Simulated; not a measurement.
Highest harmonic wavenumber: B3LYP/6-31G* against CCSD(T) for 12 species with C–H bonds (cm⁻¹; each level at its own relaxed geometries; where no basis is named, def2-TZVP; correlated levels with the program's default frozen cores; DFT functionals carry a dispersion term only where D3 is named; B3LYP without a tag has the VWN-RPA local term).

```json
[
 {"species": "CHCl, singlet", "quantity": "highest mode", "B3LYP/6-31G*": "2887", "CCSD(T)": "2909", "B3LYP/6-31G* − CCSD(T)": "-22"},
 {"species": "CH2Si, bonds 2 C–H, 1 C–Si (C2v), singlet", "quantity": "highest mode", "B3LYP/6-31G*": "3176", "CCSD(T)": "3161", "B3LYP/6-31G* − CCSD(T)": "+14"},
 {"species": "[CHO]+, singlet", "quantity": "highest mode", "B3LYP/6-31G*": "3259", "CCSD(T)": "3213", "B3LYP/6-31G* − CCSD(T)": "+47"},
 {"species": "[Be(Me)]+, singlet", "quantity": "highest mode", "B3LYP/6-31G*": "3127", "CCSD(T)": "3122", "B3LYP/6-31G* − CCSD(T)": "+6"},
 {"species": "Li(Me), singlet", "quantity": "highest mode", "B3LYP/6-31G*": "3046", "CCSD(T)": "3031", "B3LYP/6-31G* − CCSD(T)": "+16"},
 {"species": "methane, singlet", "quantity": "highest mode", "B3LYP/6-31G*": "3164", "CCSD(T)": "3150", "B3LYP/6-31G* − CCSD(T)": "+15"},
 {"species": "[CH3]+, singlet", "quantity": "highest mode", "B3LYP/6-31G*": "3266", "CCSD(T)": "3236", "B3LYP/6-31G* − CCSD(T)": "+30"},
 {"species": "[Mg(Me)]+, singlet", "quantity": "highest mode", "B3LYP/6-31G*": "3201", "CCSD(T)": "3173", "B3LYP/6-31G* − CCSD(T)": "+28"},
 {"species": "CH3F, singlet", "quantity": "highest mode", "B3LYP/6-31G*": "3112", "CCSD(T)": "3131", "B3LYP/6-31G* − CCSD(T)": "-19"},
 {"species": "CH2S, singlet", "quantity": "highest mode", "B3LYP/6-31G*": "3174", "CCSD(T)": "3162", "B3LYP/6-31G* − CCSD(T)": "+11"},
 {"species": "CHF, singlet", "quantity": "highest mode", "B3LYP/6-31G*": "2737", "CCSD(T)": "2781", "B3LYP/6-31G* − CCSD(T)": "-44"},
 {"species": "[CHF2]+, singlet", "quantity": "highest mode", "B3LYP/6-31G*": "3198", "CCSD(T)": "3158", "B3LYP/6-31G* − CCSD(T)": "+40"}
]
```

Over these rows B3LYP/6-31G* lies above CCSD(T) in 9 and below it in 3. Mean signed difference +10.0 cm⁻¹ (median +14.5), mean absolute 24.2 cm⁻¹. Range: -44 (CHF, singlet) to +47 ([CHO]+, singlet); nearest: [Be(Me)]+, singlet.

Modes are matched by rank, not by symmetry. CCSD(T) is a level with limits of its own, so these are differences from it and not errors. How the rows were picked: each rests on the lowest structure that CCSD(T) found for a species, here main-group singlets alone with hydrogen on one element at most, and only if it has the bonds drawn (isomer and cluster sets apart). 19 such values of this class stand on points that pass the checks (modes over 15 cm⁻¹, clear bonding, no singlet with degenerate open orbitals and, where defined, T1 under 0.022 for singlets or 0.03 for open shells and <S²> within 0.1 of the pure value); d metals and atoms beyond krypton are not taken. For 19 of them B3LYP/6-31G* reaches like points (same bonds, angles within 12°, torsions within 30°, angle sums at three-coordinate atoms within 8°) that pass too. These 12, one a species, are a random draw from those not tabulated elsewhere. Differences are taken before rounding.

CHCl, singlet, CHF, singlet: The multiplicity was held at 1; other spin states were not compared, and one may lie lower.
CHCl, singlet, CH2Si, bonds 2 C–H, 1 C–Si (C2v), singlet, [Mg(Me)]+, singlet, CH2S, singlet, CHF, singlet: The log notes that the restricted HF determinant, a minimum among restricted ones, is lowered by spin polarisation, as is common in HF with low-lying triplets, stretched bonds or diradicals.
